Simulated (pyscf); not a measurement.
Structures and frequencies: ωB97X-D3(BJ)/def2-SVP in PySCF.

Task: Estimate the classical barrier height and the reaction energy of `[GaH]` [singlet] + `[FH]` -> `[F][Ga]` [singlet] + `[H][H]` at ωB97M-D3(BJ)/def2-TZVP. The step runs on the singlet surface, breaks Ga–H, F–H and forms F–Ga, H–H; take the separated reactants as zero.

Result: ΔE‡ = -0.26 eV, ΔE = -1.80 eV. Zero-point energy shifts the barrier by +0.01 eV. It is a four-centre exchange, with an imaginary mode of 693i cm⁻¹. On the reactant side the descent ends in a bound adduct, 0.38 eV under the separated species and 0.09 eV under the saddle at ωB97X-D3(BJ)/def2-TZVP. At ωB97M-D3(BJ) the saddle lies under the separated reactants, which points to a path from their complex (located at ωB97X-D3(BJ) alone). One saddle was located; it need not be the lowest between these sides. Elements up to Kr have no core potential and no relativistic terms here.
